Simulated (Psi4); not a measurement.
# C4H5N (3-butenenitrile) at HF/3-21G

Aim: the vertical ionisation energy of C4H5N (3-butenenitrile) at HF/3-21G, from 2 runs. 

The results are computed with Psi4 1.11.

2 further runs of the same task are left out: 2 set aside as unsound or not needed.

## (1) The structure to begin with

The species is C4H5N (10 atoms), meant as a singlet with charge 0. As SMILES, `C=CCC#N`. The shape is that of a PBE0-D4/def2-TZVP optimisation. This is one conformer, not always the lowest.

Bond lengths: C1–C2 1.322 Å, C2–C3 1.502 Å, C3–C4 1.453 Å, C4–N5 1.149 Å, C1–H6 1.085 Å, C1–H7 1.083 Å, C2–H8 1.086 Å, C3–H9 1.096 Å, C3–H10 1.096 Å. Some angles: C1–C2–C3 125.6°, C2–C3–C4 113.9°, C3–C4–N5 179.2°, C1–C2–H8 120.3°, C3–C2–H8 114.1°, C2–C1–H6 121.8°, C2–C1–H7 120.8°, C2–C3–H9 110.1°, C2–C3–H10 110.1°, C4–C3–H9 108.3°.

## (2) Energy and forces at HF/3-21G

File c4h5n.py:

```python
import psi4

psi4.set_memory('1600 MB')
psi4.set_num_threads(1)
psi4.set_output_file('c4h5n.out', False)

m = psi4.geometry("""
0 1
C     -1.129800    -0.688300    -0.726400
C     -0.331500    -0.736700     0.326700
C      0.719500     0.278700     0.674500
C      0.811600     1.377200    -0.272100
N      0.873900     2.238900    -1.029700
H     -1.078900     0.123300    -1.444900
H     -1.863000    -1.465500    -0.902800
H     -0.403000    -1.561200     1.030500
H      0.524400     0.697000     1.668600
H      1.702000    -0.202800     0.738800
symmetry c1
""")

options = {'puream': True, 'e_convergence': 1e-09, 'd_convergence': 1e-08, 'scf_type': 'pk'}
psi4.set_options(options)

energy_value, wavefunction = psi4.gradient('scf/3-21G', return_wfn=True)
psi4.oeprop(wavefunction, 'MULLIKEN_CHARGES', 'LOWDIN_CHARGES', 'DIPOLE')
print('gradient / Eh bohr^-1')
print(energy_value.np.round(6))
print(f'energy = {wavefunction.energy():.10f} Eh')
```

Command:

```console
$ python c4h5n.py
```

c4h5n.out:

```text
[...]
  Running in c1 symmetry.
[...]
  Nuclear repulsion =  143.411191678267613
[...]
  Multiplicity = 1
[...]
  Nalpha       = 18
  Nbeta        = 18
[...]
    Number of basis functions: 55
[...]
   @RHF iter   1:  -207.53371702310659   -1.05789e+00   7.58176e-03 ADIIS/DIIS
[...]
   @RHF iter  14:  -207.63795318126347   -1.27898e-12   3.19509e-09 DIIS
[...]
    Orbital Energies [Eh]
    ---------------------
    Doubly Occupied:
       1A    -15.503898     2A    -11.230989     3A    -11.222771
       4A    -11.204133     5A    -11.183621     6A     -1.247490
       7A     -1.112020     8A     -0.995576     9A     -0.802718
      10A     -0.696619    11A     -0.658419    12A     -0.639047
      13A     -0.590653    14A     -0.547193    15A     -0.521235
      16A     -0.464395    17A     -0.463321    18A     -0.385220
[...]
  @RHF Final Energy:  -207.63795318126347
   => Energetics <=
    Nuclear Repulsion Energy =            143.4111916782676133
    One-Electron Energy =                -563.1596511544499890
    Two-Electron Energy =                 212.1105062949188778
    Total Energy =                       -207.6379531812634696
[...]
  -Total Gradient:
     Atom            X                  Y                   Z
    ------   -----------------  -----------------  -----------------
       1       -0.002669178179    -0.000082779385    -0.003129369028
       2        0.012548003065     0.010897038841     0.005329497895
       3       -0.012087923870    -0.003228120480    -0.012311982402
       4       -0.001284224189    -0.023797406704     0.021716232792
       5        0.001235298936     0.020782221033    -0.018750077531
       6        0.001548081567     0.007378609268    -0.005220576541
       7       -0.005127051602    -0.006234170050    -0.000497370326
       8       -0.000528807197    -0.006602493825     0.005659172595
       9        0.000310889924     0.002624072867     0.005849587440
      10        0.006054911545    -0.001736971566     0.001354885106
[...]
 Multipole Moments:
 ------------------------------------------------------------------------------------
     Multipole            Electronic (a.u.)      Nuclear  (a.u.)        Total (a.u.)
 ------------------------------------------------------------------------------------
 L = 1.  Multiply by 2.5417464519 to convert [e a0] to [Debye]
 Dipole X            :          1.7571941           -1.8859155           -0.1287214
 Dipole Y            :          3.3318246           -4.4796269           -1.1478023
 Dipole Z            :         -1.0042812            1.9534815            0.9492004
 Magnitude           :                                                    1.4949919
[...]
  Mulliken Charges: (a.u.)
   Center  Symbol    Alpha    Beta     Spin     Total
       1     C     3.20908  3.20908  0.00000 -0.41816
       2     C     3.10040  3.10040  0.00000 -0.20080
       3     C     3.24701  3.24701  0.00000 -0.49403
       4     C     2.82252  2.82252  0.00000  0.35496
       5     N     3.75675  3.75675  0.00000 -0.51350
       6     H     0.38010  0.38010  0.00000  0.23981
       7     H     0.38693  0.38693  0.00000  0.22614
       8     H     0.38062  0.38062  0.00000  0.23876
       9     H     0.35829  0.35829  0.00000  0.28342
      10     H     0.35830  0.35830  0.00000  0.28339
[...]
```

On the terminal:

```text
gradient / Eh bohr^-1
[[-2.6690e-03 -8.3000e-05 -3.1290e-03]
 [ 1.2548e-02  1.0897e-02  5.3290e-03]
 [-1.2088e-02 -3.2280e-03 -1.2312e-02]
 [-1.2840e-03 -2.3797e-02  2.1716e-02]
 [ 1.2350e-03  2.0782e-02 -1.8750e-02]
 [ 1.5480e-03  7.3790e-03 -5.2210e-03]
 [-5.1270e-03 -6.2340e-03 -4.9700e-04]
 [-5.2900e-04 -6.6020e-03  5.6590e-03]
 [ 3.1100e-04  2.6240e-03  5.8500e-03]
 [ 6.0550e-03 -1.7370e-03  1.3550e-03]]
energy = -207.6379531813 Eh
```

It took 2.4 s on 1 thread of Intel Xeon Platinum 8488C (Sapphire Rapids), shared host; peak memory 0.2 GiB.

## (3) The doublet cation at the same level

File calc.inp:

```
memory 1.6 GB

molecule {
  1 2
  C
  C 1 r2
  C 2 r3 1 a3
  C 3 r4 2 a4 1 d4
  N 4 r5 2 a5 1 d5
  H 1 r6 2 a6 3 d6
  H 1 r7 6 a7 2 d7
  H 2 r8 1 a8 7 d8
  H 3 r9 4 a9 2 d9
  H 3 r10 9 a10 4 d10

  r2 = 1.322363
  r3 = 1.502199
  a3 = 125.59205
  r4 = 1.453009
  a4 = 113.86211
  d4 = -0.12447
  r5 = 1.149072
  a5 = 145.53812
  d5 = -0.21675
  r6 = 1.085139
  a6 = 121.75988
  d6 = 0.04997
  r7 = 1.082931
  a7 = 117.43059
  d7 = -179.95096
  r8 = 1.086392
  a8 = 120.2627
  d8 = -0.01261
  r9 = 1.096026
  a9 = 108.27866
  d9 = -122.79223
  r10 = 1.096031
  a10 = 105.90373
  d10 = 115.94082
  symmetry c1
  no_reorient
  no_com
}

set {
  basis         3-21G
  reference     uhf
  puream        true
  e_convergence 1e-09
  d_convergence 1e-08
  scf_type      pk
  maxiter       200
}

energy_value, wavefunction = gradient('hf', return_wfn=True)
print_variables()
```

Command:

```console
$ psi4 -i calc.inp -o calc.out -n 1
```

calc.out (excerpt; [...] marks lines left out):

```text
[...]
  Running in c1 symmetry.
[...]
  Nuclear repulsion =  143.411209948302115
[...]
  Multiplicity = 2
[...]
  Nalpha       = 18
  Nbeta        = 17
[...]
    Number of basis functions: 55
[...]
   @UHF iter   1:  -207.16546100566308   -6.89636e-01   7.84213e-03 DIIS/ADIIS
[...]
   @UHF iter  23:  -207.29989755393177   -9.66338e-13   7.52014e-09 DIIS
[...]
   @S^2 Observed:                7.554816825E-01
[...]
  @UHF Final Energy:  -207.29989755393177
   => Energetics <=
    Nuclear Repulsion Energy =            143.4112099483021154
    One-Electron Energy =                -554.3770906875199671
    Two-Electron Energy =                 203.6659831852860520
    Total Energy =                       -207.2998975539317712
  UHF NO Occupations:
  HONO-2 :   16  A 1.9993958
  HONO-1 :   17  A 1.9992586
[...]
 Multipole Moments:
 ------------------------------------------------------------------------------------
     Multipole            Electronic (a.u.)      Nuclear  (a.u.)        Total (a.u.)
 ------------------------------------------------------------------------------------
 L = 1.  Multiply by 2.5417464519 to convert [e a0] to [Debye]
 Dipole X            :         -0.0040770            0.0104711            0.0063940
 Dipole Y            :         -1.9006572            5.2059557            3.3052985
 Dipole Z            :         -0.4678459            0.5811562            0.1133103
 Magnitude           :                                                    3.3072463
[...]
  -Total Gradient:
     Atom            X                  Y                   Z
    ------   -----------------  -----------------  -----------------
       1        0.000092667842    -0.000505163596     0.101818682742
       2       -0.000030156608    -0.000453718189    -0.109814935221
       3       -0.000007028218     0.007544381168     0.001901565487
       4        0.000220275994     0.027187262037     0.020497438382
       5       -0.000169445289    -0.027022671183    -0.016639372870
       6       -0.000031578546    -0.005808504506    -0.003134324738
       7       -0.000028092506     0.006034933082    -0.001877874999
       8       -0.000007512445     0.005081147251     0.004904230840
       9        0.002330427956    -0.006028263993     0.001152010032
      10       -0.002369558179    -0.006029402071     0.001192580345
[...]
```

Run time: 2.7 s. Hardware: 1 thread of Intel Xeon Platinum 8488C (Sapphire Rapids), shared host; peak memory 0.2 GiB.

## (4) Results

At HF/3-21G:

| quantity | value |
| --- | --- |
| singlet C4H5N: total energy | -207.63795 Eh |
| singlet C4H5N: dipole moment | 3.80 D |
| singlet C4H5N: HOMO energy | -10.48 eV |
| singlet C4H5N: LUMO energy | 4.57 eV |
| singlet C4H5N: HOMO–LUMO gap | 15.05 eV |
| singlet C4H5N: largest force on an atom | 1.658 eV/Å |
| doublet cation: total energy | -207.29990 Eh |
| doublet cation: HOMO energy (highest over α and β) | -17.40 eV |
| doublet cation: LUMO energy (lowest over α and β) | -7.94 eV |
| doublet cation: ⟨S²⟩ | 0.755 |
| doublet cation: largest force on an atom | 5.647 eV/Å |
| vertical ionisation energy (to the doublet cation) | 9.199 eV |

What this shows: Removing an electron at fixed nuclei costs 9.20 eV (212 kcal/mol). The largest force (singlet C4H5N) is 1.66 eV/Å: the shape isn't a stationary point for this species at this level. The negative HOMO energy of the first species, 10.48 eV, lies 1.28 eV above that difference.
